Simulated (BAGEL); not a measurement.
# SiNH5 (Si(NH2)H3) at HF/ANO-RCC-VDZP (DC, density fitting with svp-jkfit)

What is the energy change on altering one bond length of SiNH5 (Si(NH2)H3) at HF/ANO-RCC-VDZP (DC, density fitting with svp-jkfit)? 

The calculation is run with BAGEL 1.2.2.

7 further runs of the same task are left out: 1 that didn't finish, 6 set aside as unsound or not needed.

### 1 The structure to begin with

SiNH5: 7 atoms, total charge 0, spin state singlet. SMILES: `[H][Si]([H])([H])N`. The coordinates come from a GFN2-xTB relaxation.

Bond lengths: Si1–N2 1.723 Å, N2–H3 1.007 Å, N2–H4 1.007 Å, Si1–H5 1.460 Å, Si1–H6 1.461 Å, Si1–H7 1.472 Å. Angles: Si1–N2–H3 118.6°, Si1–N2–H4 118.6°, N2–Si1–H5 105.0°, N2–Si1–H6 105.1°, N2–Si1–H7 115.3°, H3–N2–H4 109.5°, H5–Si1–H6 113.3°, H5–Si1–H7 109.2°, H6–Si1–H7 109.1°.

### 2 A single-point energy at HF/ANO-RCC-VDZP (DC, density fitting with svp-jkfit)

The input, calc.json:

```json
{ "bagel" : [

{
  "title" : "molecule",
  "basis" : "ano-rcc-vdzp.json",
  "df_basis" : "svp-jkfit",
  "angstrom" : true,
  "finite_nucleus" : true,
  "geometry" : [
    { "atom" : "Si", "xyz" : [      -0.000690,       0.002380,      -0.682990 ] },
    { "atom" : "N", "xyz" : [       0.090660,       0.178690,       1.028560 ] },
    { "atom" : "H", "xyz" : [       0.707680,      -0.428190,       1.543790 ] },
    { "atom" : "H", "xyz" : [      -0.763660,       0.307400,       1.545850 ] },
    { "atom" : "H", "xyz" : [       1.387750,      -0.009920,      -1.135540 ] },
    { "atom" : "H", "xyz" : [      -0.747920,       1.169350,      -1.146100 ] },
    { "atom" : "H", "xyz" : [      -0.673820,      -1.219710,      -1.153570 ] }
  ]
},

{
  "title" : "hf"
},

{
  "title" : "dhf",
  "gaunt" : false,
  "breit" : false,
  "pop" : true
}

]}
```

The basis set ANO-RCC-VDZP is read from a file made from the Basis Set Exchange's data (not shown).

The run is started by

```sh
BAGEL_NUM_THREADS=1 BAGEL calc.json > calc.out
```

Output:

```text
* using 1 threads per process

  ===============================================================
  ===============================================================

  *** Geometry ***

  { "atom" : "Si", "xyz" : [     -0.001304,      0.004498,     -1.290664 ] },
  { "atom" : "N", "xyz" : [      0.171323,      0.337675,      1.943697 ] },
  { "atom" : "H", "xyz" : [      1.337321,     -0.809162,      2.917340 ] },
  { "atom" : "H", "xyz" : [     -1.443108,      0.580902,      2.921233 ] },
  { "atom" : "H", "xyz" : [      2.622467,     -0.018746,     -2.145860 ] },
  { "atom" : "H", "xyz" : [     -1.413364,      2.209751,     -2.165815 ] },
  { "atom" : "H", "xyz" : [     -1.273335,     -2.304918,     -2.179931 ] },

  Number of auxiliary basis functions:      295

  Since a DF basis is specified, we compute 2- and 3-index integrals:
    o Being stored without compression. Storage requirement is 0.008 GB

  Number of basis functions:       57
  Number of electrons      :       26

    * METHOD: MOLECULE                             0.14

  *** RHF ***

  === Nuclear Repulsion ===
    65.1674046877

      * DIIS with orbital gradients will be used.

  === RHF iteration (ano-rcc-vdzp.json) ===
      0       -346.04393180          0.02923491           0.01
      1       -346.15168351          0.01822755           0.01
      2       -346.20089166          0.00176026           0.01
      3       -346.20199434          0.00021153           0.01
      4       -346.20201249          0.00003128           0.01
      5       -346.20201293          0.00000829           0.01
      6       -346.20201296          0.00000253           0.01
      7       -346.20201296          0.00000072           0.01
      8       -346.20201296          0.00000032           0.01
      9       -346.20201296          0.00000010           0.01
     10       -346.20201296          0.00000002           0.01
     11       -346.20201296          0.00000001           0.01
    * SCF iteration converged.

    * Permanent dipole moment:
           (    0.151527,     0.303023,    -0.308945) a.u.

    * METHOD: HF                                   0.23

  *** Geometry (Relativistic) ***

  *** Dirac HF ***

  === Nuclear Repulsion ===
    65.1674046877

      * DIIS with orbital gradients will be used.

  === Dirac RHF iteration (ano-rcc-vdzp.json, RKB) ===
imaginary part of energy is nonzero!! Perhaps Fock is not Hermite for some reasons 1.349370865e-12
      0       -346.93351211          0.00021412           1.20
      1       -346.93350318          0.00000505           1.22
imaginary part of energy is nonzero!! Perhaps Fock is not Hermite for some reasons -2.127999843e-12
      2       -346.93350336          0.00000208           1.21
      3       -346.93350339          0.00000085           1.20
imaginary part of energy is nonzero!! Perhaps Fock is not Hermite for some reasons -1.383445821e-12
      4       -346.93350340          0.00000016           1.19
      5       -346.93350340          0.00000006           1.23
imaginary part of energy is nonzero!! Perhaps Fock is not Hermite for some reasons -1.565865168e-12
      6       -346.93350340          0.00000001           1.22
imaginary part of energy is nonzero!! Perhaps Fock is not Hermite for some reasons -2.723234019e-12
      7       -346.93350340          0.00000000           1.23
    * SCF iteration converged.

    * Permanent dipole moment: Dirac Hartree-Fock
           (    0.151271,     0.302519,    -0.307375) a.u.
    * Printing out population analysis to dhf.log

    * METHOD: DHF                                 12.72

  ===============================================================
```

dhf.log:

```text
spatial MO 1 si_0:s      0.99998920
spatial MO 1 si_0:p      0.00000000
spatial MO 1 si_0:d     -0.00000000
spatial MO 1 n_0:s      0.00000276
spatial MO 1 n_0:p      0.00000816
spatial MO 1 n_0:d      0.00000056
spatial MO 1 h_0:s      0.00000016
spatial MO 1 h_0:p     -0.00000012
spatial MO 1 h_1:s      0.00000016
spatial MO 1 h_1:p     -0.00000012
spatial MO 1 h_2:s     -0.00000133
spatial MO 1 h_2:p      0.00000123
spatial MO 1 h_3:s     -0.00000132
spatial MO 1 h_3:p      0.00000123
spatial MO 1 h_4:s     -0.00000173
spatial MO 1 h_4:p      0.00000116

spatial MO 1 Positive energy basis functions: 0.99751624
spatial MO 1 Negative energy basis functions: 0.00248376

spatial MO 2 si_0:s      0.00002026
spatial MO 2 si_0:p      0.00002754
spatial MO 2 si_0:d      0.00001689
spatial MO 2 n_0:s      0.99983615
spatial MO 2 n_0:p      0.00000046
spatial MO 2 n_0:d     -0.00000000
spatial MO 2 h_0:s      0.00004620
spatial MO 2 h_0:p      0.00000442
spatial MO 2 h_1:s      0.00004634
spatial MO 2 h_1:p      0.00000426
spatial MO 2 h_2:s      0.00000082
spatial MO 2 h_2:p      0.00000002
spatial MO 2 h_3:s      0.00000109
spatial MO 2 h_3:p      0.00000002
spatial MO 2 h_4:s     -0.00000431
spatial MO 2 h_4:p     -0.00000014

[... 501 lines left out ...]
spatial MO 55 Positive energy basis functions: 0.99986884
spatial MO 55 Negative energy basis functions: 0.00013116

spatial MO 56 si_0:s      0.00494165
spatial MO 56 si_0:p      0.01455209
spatial MO 56 si_0:d      0.00446611
spatial MO 56 n_0:s      0.04828164
spatial MO 56 n_0:p      0.02403192
spatial MO 56 n_0:d      0.64849459
spatial MO 56 h_0:s      0.05936491
spatial MO 56 h_0:p      0.06463359
spatial MO 56 h_1:s      0.06026341
spatial MO 56 h_1:p      0.06464231
spatial MO 56 h_2:s      0.00061966
spatial MO 56 h_2:p      0.00209063
spatial MO 56 h_3:s      0.00054864
spatial MO 56 h_3:p      0.00180248
spatial MO 56 h_4:s      0.00017238
spatial MO 56 h_4:p      0.00109399

spatial MO 56 Positive energy basis functions: 0.99986993
spatial MO 56 Negative energy basis functions: 0.00013007

spatial MO 57 si_0:s     -0.00000010
spatial MO 57 si_0:p     -0.00217335
spatial MO 57 si_0:d      0.00111436
spatial MO 57 n_0:s      0.00000089
spatial MO 57 n_0:p      0.03683786
spatial MO 57 n_0:d      0.69203531
spatial MO 57 h_0:s      0.08346325
spatial MO 57 h_0:p      0.04955352
spatial MO 57 h_1:s      0.08315514
spatial MO 57 h_1:p      0.04926391
spatial MO 57 h_2:s      0.00136697
spatial MO 57 h_2:p      0.00120265
spatial MO 57 h_3:s      0.00125623
spatial MO 57 h_3:p      0.00113347
spatial MO 57 h_4:s     -0.00000032
spatial MO 57 h_4:p      0.00179020

spatial MO 57 Positive energy basis functions: 0.99985149
spatial MO 57 Negative energy basis functions: 0.00014851
```

Run time: 14 s. Hardware: 1 thread of Arm Neoverse V2, shared host; peak memory 0.26 GiB.

### 3 The distorted shape at the same level

The input, input.json:

```json
{ "bagel" : [

{
  "title" : "molecule",
  "basis" : "ano-rcc-vdzp.json",
  "df_basis" : "svp-jkfit",
  "angstrom" : true,
  "finite_nucleus" : true,
  "geometry" : [
    { "atom" : "Si", "xyz" : [    0.372944,   -0.581135,   -0.451423 ] },
    { "atom" : "N", "xyz" : [    0.464294,   -0.404825,    1.260127 ] },
    { "atom" : "H", "xyz" : [    1.081314,   -1.011705,    1.775357 ] },
    { "atom" : "H", "xyz" : [   -0.390026,   -0.276115,    1.777417 ] },
    { "atom" : "H", "xyz" : [    1.761384,   -0.593435,   -0.903973 ] },
    { "atom" : "H", "xyz" : [   -0.747920,    1.169350,   -1.146100 ] },
    { "atom" : "H", "xyz" : [   -0.300186,   -1.803225,   -0.922003 ] }
  ]
},
{
  "title" : "hf"
},
{
  "title" : "dhf",
  "gaunt" : false,
  "breit" : false,
  "pop" : true
}

]}
```

The basis set ANO-RCC-VDZP is read from a file made from the Basis Set Exchange's data (not shown).

The run is started by

```sh
BAGEL_NUM_THREADS=1 BAGEL input.json > input.out
```

Output:

```text
* using 1 threads per process

  ===============================================================
  ===============================================================

  *** Geometry ***

  { "atom" : "Si", "xyz" : [      0.704762,     -1.098186,     -0.853066 ] },
  { "atom" : "N", "xyz" : [      0.877389,     -0.765008,      2.381295 ] },
  { "atom" : "H", "xyz" : [      2.043387,     -1.911845,      3.354939 ] },
  { "atom" : "H", "xyz" : [     -0.737042,     -0.521782,      3.358831 ] },
  { "atom" : "H", "xyz" : [      3.328533,     -1.121430,     -1.708261 ] },
  { "atom" : "H", "xyz" : [     -1.413364,      2.209751,     -2.165815 ] },
  { "atom" : "H", "xyz" : [     -0.567269,     -3.407601,     -1.742333 ] },

  Number of auxiliary basis functions:      295

  Since a DF basis is specified, we compute 2- and 3-index integrals:
    o Being stored without compression. Storage requirement is 0.008 GB

  Number of basis functions:       57
  Number of electrons      :       26

    * METHOD: MOLECULE                             0.14

  *** RHF ***

  === Nuclear Repulsion ===
    63.0612589176

      * DIIS with orbital gradients will be used.

  === RHF iteration (ano-rcc-vdzp.json) ===
      0       -345.96651050          0.02885766           0.01
      1       -346.07293822          0.01831472           0.01
      2       -346.12346831          0.00169338           0.01
      3       -346.12456652          0.00021219           0.01
      4       -346.12458393          0.00004570           0.01
      5       -346.12458473          0.00001151           0.01
      6       -346.12458478          0.00000367           0.01
      7       -346.12458479          0.00000079           0.01
      8       -346.12458479          0.00000033           0.01
      9       -346.12458479          0.00000011           0.01
     10       -346.12458479          0.00000002           0.01
     11       -346.12458479          0.00000000           0.01
    * SCF iteration converged.

    * Permanent dipole moment:
           (   -0.177454,     0.826610,    -0.574871) a.u.

    * METHOD: HF                                   0.24

  *** Geometry (Relativistic) ***

  *** Dirac HF ***

  === Nuclear Repulsion ===
    63.0612589176

      * DIIS with orbital gradients will be used.

  === Dirac RHF iteration (ano-rcc-vdzp.json, RKB) ===
imaginary part of energy is nonzero!! Perhaps Fock is not Hermite for some reasons -1.280568533e-12
      0       -346.85592531          0.00021414           1.18
      1       -346.85591668          0.00000543           1.23
imaginary part of energy is nonzero!! Perhaps Fock is not Hermite for some reasons 1.121068949e-12
      2       -346.85591691          0.00000216           1.25
      3       -346.85591695          0.00000093           1.25
      4       -346.85591696          0.00000021           1.27
      5       -346.85591696          0.00000007           1.26
      6       -346.85591696          0.00000001           1.26
imaginary part of energy is nonzero!! Perhaps Fock is not Hermite for some reasons 1.008136933e-12
      7       -346.85591696          0.00000000           1.26
    * SCF iteration converged.

    * Permanent dipole moment: Dirac Hartree-Fock
           (   -0.178653,     0.827889,    -0.573785) a.u.
    * Printing out population analysis to dhf.log

    * METHOD: DHF                                 12.95

  ===============================================================
```

dhf.log:

```text
spatial MO 1 si_0:s      0.99998926
spatial MO 1 si_0:p      0.00000000
spatial MO 1 si_0:d      0.00000000
spatial MO 1 n_0:s      0.00000293
spatial MO 1 n_0:p      0.00000827
spatial MO 1 n_0:d      0.00000057
spatial MO 1 h_0:s      0.00000012
spatial MO 1 h_0:p     -0.00000013
spatial MO 1 h_1:s      0.00000020
spatial MO 1 h_1:p     -0.00000012
spatial MO 1 h_2:s     -0.00000109
spatial MO 1 h_2:p      0.00000124
spatial MO 1 h_3:s     -0.00000086
spatial MO 1 h_3:p     -0.00000002
spatial MO 1 h_4:s     -0.00000154
spatial MO 1 h_4:p      0.00000116

spatial MO 1 Positive energy basis functions: 0.99751621
spatial MO 1 Negative energy basis functions: 0.00248379

spatial MO 2 si_0:s      0.00002426
spatial MO 2 si_0:p      0.00003049
spatial MO 2 si_0:d      0.00001714
spatial MO 2 n_0:s      0.99982510
spatial MO 2 n_0:p      0.00000043
spatial MO 2 n_0:d     -0.00000000
spatial MO 2 h_0:s      0.00004566
spatial MO 2 h_0:p      0.00000611
spatial MO 2 h_1:s      0.00004688
spatial MO 2 h_1:p      0.00000701
spatial MO 2 h_2:s      0.00000092
spatial MO 2 h_2:p      0.00000002
spatial MO 2 h_3:s      0.00000027
spatial MO 2 h_3:p      0.00000000
spatial MO 2 h_4:s     -0.00000416
spatial MO 2 h_4:p     -0.00000014

[... 501 lines left out ...]
spatial MO 55 Positive energy basis functions: 0.99986935
spatial MO 55 Negative energy basis functions: 0.00013065

spatial MO 56 si_0:s      0.00585583
spatial MO 56 si_0:p      0.01332244
spatial MO 56 si_0:d      0.00400484
spatial MO 56 n_0:s      0.05053253
spatial MO 56 n_0:p      0.02378716
spatial MO 56 n_0:d      0.64394170
spatial MO 56 h_0:s      0.05876601
spatial MO 56 h_0:p      0.06631334
spatial MO 56 h_1:s      0.06249436
spatial MO 56 h_1:p      0.06566375
spatial MO 56 h_2:s      0.00078427
spatial MO 56 h_2:p      0.00256551
spatial MO 56 h_3:s      0.00022419
spatial MO 56 h_3:p      0.00064970
spatial MO 56 h_4:s      0.00022172
spatial MO 56 h_4:p      0.00087263

spatial MO 56 Positive energy basis functions: 0.99987027
spatial MO 56 Negative energy basis functions: 0.00012973

spatial MO 57 si_0:s      0.00000114
spatial MO 57 si_0:p     -0.00183172
spatial MO 57 si_0:d      0.00061476
spatial MO 57 n_0:s     -0.00000065
spatial MO 57 n_0:p      0.03899622
spatial MO 57 n_0:d      0.68919610
spatial MO 57 h_0:s      0.08415448
spatial MO 57 h_0:p      0.05102654
spatial MO 57 h_1:s      0.08372510
spatial MO 57 h_1:p      0.04968721
spatial MO 57 h_2:s      0.00118016
spatial MO 57 h_2:p      0.00110470
spatial MO 57 h_3:s      0.00055045
spatial MO 57 h_3:p      0.00031766
spatial MO 57 h_4:s      0.00000778
spatial MO 57 h_4:p      0.00127008

spatial MO 57 Positive energy basis functions: 0.99985177
spatial MO 57 Negative energy basis functions: 0.00014823
```

It took 14 s on 1 thread of Arm Neoverse V2, shared host; peak memory 0.26 GiB.

### 4 Outcome

At HF/ANO-RCC-VDZP (DC, density fitting with svp-jkfit):

| quantity | value |
| --- | --- |
| first shape: total energy | -346.93350 Eh |
| first shape: dipole moment | 1.16 D |
| distorted shape: total energy | -346.85592 Eh |
| distorted shape: dipole moment | 2.60 D |
| energy change with the Si1–H6 bond stretched from 1.461 to 2.192 Å | 2.111 eV |

**Reading.** With the Si1–H6 bond stretched from 1.461 to 2.192 Å the energy rises by 2.11 eV (49 kcal/mol). The first shape isn't relaxed at this level, so the change isn't measured from a minimum.
